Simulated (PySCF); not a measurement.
Gas-phase reaction: 5 CH₃COOH + H₂O = 4 COOH + 3 C₂H₅OH

Computed with PySCF and rigid-rotor harmonic-oscillator thermochemistry at 1 bar. Table values come from the NASA 1993 polynomials. After a fit of one offset per element over all species, the range-separated, M06-2X, PBE0/def2-QZVP and CCSD(T)/def2-TZVPP enthalpies, where run, lie to one side of the table for COOH (+33 kJ/mol): a fault of the table's entry, another state or a shared error of the levels is possible; this was not checked at source. S°(298 K) at PBE0/def2-TZVP differs from the NASA 1993 table for C₂H₅OH (-11 J/mol/K); whether the harmonic model or the table's entry is off was not settled. † marks an energy on the PBE0/def2-TZVP geometry and frequencies; other levels use their own. MP2 freezes the core. 6-31G* has spherical d functions here. Open shells (unrestricted): COOH (multiplicity 2); the rest are closed-shell singlets. B3LYP is the form with VWN-RPA correlation. For this reaction the table lies outside the span of B3LYP, CCSD(T), M06-2X, MP2, PBE0, r2SCAN, ωB97M-V, ωB97X-V in their largest bases here; which side is off was not settled. No R ln 2 is added for the mirror-image form of C₂H₅OH. MP2 isn't extrapolated to the basis-set limit; its ΔH°(298 K) is 988.8 kJ in def2-SVP and 1005.1 kJ in def2-TZVPP. The harmonic model lacks anharmonicity and excited electronic states, which grow with temperature; levels with a mode under 35 cm⁻¹ are left out. Internal rotation in CH₃COOH, COOH, C₂H₅OH is treated as a harmonic vibration of one conformer, which makes the entropy rough. The table's entry may be an old estimate for COOH (not checked at source).

log10 K (1 bar standard state):

```tsv
T (K)	table	B3LYP/6-31G*	B3LYP/def2-TZVP†	HF/6-31G*	MP2/def2-SVP†	MP2/def2-TZVPP†
500	-75.7	-88.2	-87.0	-77.6	-93.6	-95.3
800	-42.5	-51.6	-50.9	-44.7	-55.0	-56.1
1200	-24.2	-31.5	-30.9	-26.6	-33.7	-34.4
1400	-19.1	-25.7	-25.2	-21.4	-27.6	-28.2
1600	-15.2	-21.4	-21.0	-17.5	-23.1	-23.6
```
Ten kJ in ΔG° is worth 1.04 decades in K at 500 K and 0.33 at 1600 K.
